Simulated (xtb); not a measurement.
# One shape, several levels: C4H5Cl (SMILES Cl[C@]12C[C@H]1C2)

Aim: a comparison of 3 runs (GFN2-xTB, GFN0-xTB, GFN1-xTB) of C4H5Cl. 

The results are computed with xtb 6.7.1.

2 further runs of the same task are left out: 2 set aside as unsound or not needed.

### Step 1. The system as given

C4H5Cl: 10 atoms, total charge 0, spin state singlet. SMILES: `Cl[C@]12C[C@H]1C2`. The shape is that of a GFN2-xTB optimisation.

Bond lengths: Cl1–C2 1.720 Å, C2–C3 1.494 Å, C2–C4 1.483 Å, C3–C4 1.503 Å, C2–C5 1.494 Å, C4–C5 1.503 Å, C3–H6 1.082 Å, C3–H7 1.085 Å, C4–H8 1.067 Å, C5–H9 1.085 Å, C5–H10 1.082 Å. Some angles: Cl1–C2–C3 131.2°, Cl1–C2–C4 135.4°, Cl1–C2–C5 131.2°, C3–C2–C4 60.7°, C3–C2–C5 97.5°, C4–C2–C5 60.7°, C2–C3–C4 59.3°, C2–C4–C3 60.1°, C2–C4–C5 60.1°, C3–C4–C5 96.7°.

### Step 2. Energy and gradient at GFN2-xTB (run 1)

File geom.xyz:

```xyz
10
C4H5Cl
Cl     0.53244000    -2.36256000     0.33196000
C      0.16638000    -0.73274000    -0.07898000
C     -1.14077000    -0.03747000    -0.27873000
C     -0.12002000     0.50822000     0.67988000
C      1.04964000     0.45820000    -0.26257000
H     -2.02296000    -0.50320000     0.14049000
H     -1.31891000     0.47905000    -1.21584000
H     -0.18709000     0.76977000     1.71205000
H      1.00104000     1.00460000    -1.19837000
H      2.04023000     0.41612000     0.17010000
```

Command:

```bash
$ xtb --gfn 2 --grad --json -- geom.xyz > run.log 2> xtb.err
```

The log of the run:

```text
* xtb version 6.7.1
[...]
          :  # basis functions                  31          :
[...]
          :  # electrons                        28          :
[...]
          :  Hamiltonian                  GFN2-xTB          :
[...]
          :  net charge                          0          :
          :  unpaired electrons                  0          :
[...]
   *** convergence criteria satisfied after 12 iterations ***
[...]
         ::                     SUMMARY                     ::
         :::::::::::::::::::::::::::::::::::::::::::::::::::::
         :: total energy             -15.583096775852 Eh    ::
         :: gradient norm              0.000500371211 Eh/a0 ::
         :: HOMO-LUMO gap              6.197146202499 eV    ::
         ::.................................................::
         :: SCC energy               -15.764447505755 Eh    ::
         :: -> isotropic ES            0.005124232634 Eh    ::
         :: -> anisotropic ES         -0.000041294509 Eh    ::
         :: -> anisotropic XC          0.006796691268 Eh    ::
         :: -> dispersion             -0.005573585729 Eh    ::
         :: repulsion energy           0.181350729903 Eh    ::
         :: add. restraining           0.000000000000 Eh    ::
         :: total charge              -0.000000000000 e     ::
         :::::::::::::::::::::::::::::::::::::::::::::::::::::
[...]
        14        2.0000           -0.3835324             -10.4364 (HOMO)
        15                         -0.1557915              -4.2393 (LUMO)
[...]
     #   Z          covCN         q      C6AA      α(0)
     1  17 Cl       0.897    -0.181   104.816    15.663
     2   6 C        3.824     0.099    18.942     6.193
     3   6 C        3.901    -0.063    21.656     6.615
     4   6 C        3.860    -0.042    21.285     6.561
     5   6 C        3.901    -0.063    21.657     6.615
     6   1 H        0.925     0.050     2.317     2.380
     7   1 H        0.925     0.049     2.334     2.389
     8   1 H        0.927     0.053     2.280     2.361
     9   1 H        0.925     0.049     2.334     2.389
    10   1 H        0.925     0.050     2.316     2.380
[...]
molecular dipole:
                 x           y           z       tot (Debye)
 q only:       -0.177       0.788      -0.139
   full:       -0.120       0.527       0.036       1.377
molecular quadrupole (traceless):
[...]
          | TOTAL ENERGY              -15.583096775852 Eh   |
          | GRADIENT NORM               0.000500371211 Eh/α |
          | HOMO-LUMO GAP               6.197146202499 eV   |
           -------------------------------------------------
[...]
```

Standard error:

```text
normal termination of xtb
```

Wall time 0.034 s (1 thread of Intel Xeon Platinum 8488C (Sapphire Rapids), shared host).

### Step 3. Energy and gradient at GFN0-xTB (run 2)

File mol.coord:

```
$coord
      1.006165777796     -4.464591352996      0.627313484331  cl
      0.314412632615     -1.384677920558     -0.149250569323  c
     -2.155742871189     -0.070808037890     -0.526723362717  c
     -0.226804929478      0.960396611057      1.284786997611  c
      1.983532129452      0.865872510304     -0.496185388543  c
     -3.822840361073     -0.950910185912      0.265487623249  h
     -2.492378683030      0.905273300002     -2.297604611365  h
     -0.353548860656      1.454654478953      3.235305611666  h
      1.891691439795      1.898418864799     -2.264591095968  h
      3.855475931245      0.786352834979      0.321442413799  h
$end
```

Command:

```bash
$ xtb mol.coord --grad --gfn 0 > xtb.out
```

The log of the run:

```text
* xtb version 6.7.1
[...]
          :  # basis functions                  36          :
[...]
          :  # electrons                        28          :
[...]
 Zeroth order Hamiltonian       ...        0 min,  0.000 sec ( 11.260%)
[...]
         ::                     SUMMARY                     ::
         :::::::::::::::::::::::::::::::::::::::::::::::::::::
         :: total energy             -15.404320301460 Eh    ::
         :: gradient norm              0.017788159782 Eh/a0 ::
         :: HOMO-LUMO gap              5.154001608275 eV    ::
         ::.................................................::
         :: H0 energy                -15.570607086240 Eh    ::
         :: repulsion energy           0.188998596308 Eh    ::
         :: electrostat energy        -0.020154085478 Eh    ::
         :: -> Gsolv                   0.000000000000 Eh    ::
         ::    -> Gsasa                0.000000000000 Eh    ::
         ::    -> Gshift               0.000000000000 Eh    ::
         :: dispersion energy         -0.002557726050 Eh    ::
         :: short-range corr.          0.000000000000 Eh    ::
         :: add. restraining           0.000000000000 Eh    ::
         :: total charge               0.000000000000 e     ::
         :::::::::::::::::::::::::::::::::::::::::::::::::::::
[...]
        14        2.0000           -0.4038984             -10.9906 (HOMO)
        15                         -0.2144923              -5.8366 (LUMO)
[...]
     #   Z          covCN         q      C6AA      α(0)
     1  17 cl       0.897    -0.245   104.834    15.651
     2   6 c        3.824     0.205    19.459     6.354
     3   6 c        3.901    -0.228    27.945     7.608
     4   6 c        3.860    -0.046    23.921     7.042
     5   6 c        3.901    -0.228    27.946     7.608
     6   1 h        0.925     0.119     1.625     1.993
     7   1 h        0.925     0.109     1.703     2.041
     8   1 h        0.927     0.085     1.929     2.172
     9   1 h        0.925     0.109     1.703     2.040
    10   1 h        0.925     0.119     1.624     1.993
[...]
          | TOTAL ENERGY              -15.404320301460 Eh   |
          | GRADIENT NORM               0.017788159782 Eh/α |
          | HOMO-LUMO GAP               5.154001608275 eV   |
           -------------------------------------------------
[...]
```

Standard error:

```text
normal termination of xtb
```

Wall time 0.029 s (1 thread of Intel Xeon Platinum 8488C (Sapphire Rapids), shared host).

### Step 4. The energy at GFN1-xTB (run 3)

File input.inp:

```
$chrg 0
$spin 0
$end
```

File struc.sdf:

```

     RDKit          3D

 10 11  0  0  0  0  0  0  0  0999 V2000
    0.5324   -2.3626    0.3320 Cl  0  0  0  0  0  0  0  0  0  0  0  0
    0.1664   -0.7327   -0.0790 C   0  0  2  0  0  0  0  0  0  0  0  0
   -1.1408   -0.0375   -0.2787 C   0  0  0  0  0  0  0  0  0  0  0  0
   -0.1200    0.5082    0.6799 C   0  0  2  0  0  0  0  0  0  0  0  0
    1.0496    0.4582   -0.2626 C   0  0  0  0  0  0  0  0  0  0  0  0
   -2.0230   -0.5032    0.1405 H   0  0  0  0  0  0  0  0  0  0  0  0
   -1.3189    0.4790   -1.2158 H   0  0  0  0  0  0  0  0  0  0  0  0
   -0.1871    0.7698    1.7121 H   0  0  0  0  0  0  0  0  0  0  0  0
    1.0010    1.0046   -1.1984 H   0  0  0  0  0  0  0  0  0  0  0  0
    2.0402    0.4161    0.1701 H   0  0  0  0  0  0  0  0  0  0  0  0
  2  1  1  1
  3  2  1  0
  4  3  1  0
  4  2  1  0
  5  4  1  0
  5  2  1  0
  6  3  1  0
  7  3  1  0
  4  8  1  1
  9  5  1  0
 10  5  1  0
M  END
$$$$
```

Command:

```bash
$ xtb --acc 0.3 -I input.inp --gfn 1 --sp -P 1 -- struc.sdf > out.txt
```

The log of the run:

```text
* xtb version 6.7.1
[...]
          :  # basis functions                  36          :
[...]
          :  # electrons                        28          :
[...]
          :  Hamiltonian                  GFN1-xTB          :
[...]
          :  net charge                          0          :
          :  unpaired electrons                  0          :
[...]
   *** convergence criteria satisfied after 10 iterations ***
[...]
         ::                     SUMMARY                     ::
         :::::::::::::::::::::::::::::::::::::::::::::::::::::
         :: total energy             -15.324515744739 Eh    ::
         :: gradient norm              0.010041122157 Eh/a0 ::
         :: HOMO-LUMO gap              5.886738515206 eV    ::
         ::.................................................::
         :: SCC energy               -15.498600920671 Eh    ::
         :: -> electrostatic           0.002615220860 Eh    ::
         :: repulsion energy           0.177391443612 Eh    ::
         :: dispersion energy         -0.003306267680 Eh    ::
         :: halogen bond corr.         0.000000000000 Eh    ::
         :: add. restraining           0.000000000000 Eh    ::
         :: total charge               0.000000000000 e     ::
         :::::::::::::::::::::::::::::::::::::::::::::::::::::
[...]
        14        2.0000           -0.4100568             -11.1582 (HOMO)
        15                         -0.1937232              -5.2715 (LUMO)
[...]
     #   Z sym  total        # sym  WBO       # sym  WBO       # sym  WBO
 ---------------------------------------------------------------------------
     1  17 Cl   1.094 --     2 C    0.969
     2   6 C    3.849 --     3 C    0.975     5 C    0.975     1 Cl   0.969
                             4 C    0.912
     3   6 C    3.961 --     6 H    0.980     7 H    0.977     2 C    0.975
                             4 C    0.966
     4   6 C    3.883 --     8 H    0.975     5 C    0.966     3 C    0.966
                             2 C    0.912
     5   6 C    3.961 --    10 H    0.980     9 H    0.977     2 C    0.975
                             4 C    0.966
     6   1 H    1.005 --     3 C    0.980
     7   1 H    1.009 --     3 C    0.977
     8   1 H    0.998 --     4 C    0.975
     9   1 H    1.009 --     5 C    0.977
[...]
          | TOTAL ENERGY              -15.324515744739 Eh   |
          | GRADIENT NORM               0.010041122157 Eh/α |
          | HOMO-LUMO GAP               5.886738515206 eV   |
           -------------------------------------------------
[...]
```

Standard error:

```text
normal termination of xtb
```

Run time: 0.034 s. Hardware: 1 thread of Intel Xeon Platinum 8488C (Sapphire Rapids), shared host.

### Step 5. The series

```tsv
run	level	task	accuracy	energy (Eh)	dipole moment (D)	HOMO energy (eV)	LUMO energy (eV)	wall time
1	GFN2-xTB	gradient	–	-15.583097	1.38	-10.44	-4.24	0.034 s
2	GFN0-xTB	gradient	–	-15.404320	0.64	-10.99	-5.84	0.029 s
3	GFN1-xTB	energy	0.3	-15.324516	1.29	-11.16	-5.27	0.034 s
```

### Step 6. What came out

| quantity | value |
| --- | --- |
| run 3: total energy | -15.32452 Eh |
| run 3: dipole moment | 1.29 D |
| run 3: HOMO energy | -11.16 eV |
| run 3: LUMO energy | -5.27 eV |
| run 3: HOMO–LUMO gap | 5.89 eV |
| run 3: dispersion energy | -8.68 kJ/mol |

The dipole moment (its size) runs from 0.64 D (GFN0-xTB) to 1.38 D (GFN2-xTB). The HOMO–LUMO gap runs from 5.15 eV (GFN0-xTB) to 6.20 eV (GFN2-xTB). Force-field and semi-empirical energies have zeros of their own, so their totals don't compare. All runs together took 0.097 s, the longest 0.034 s.
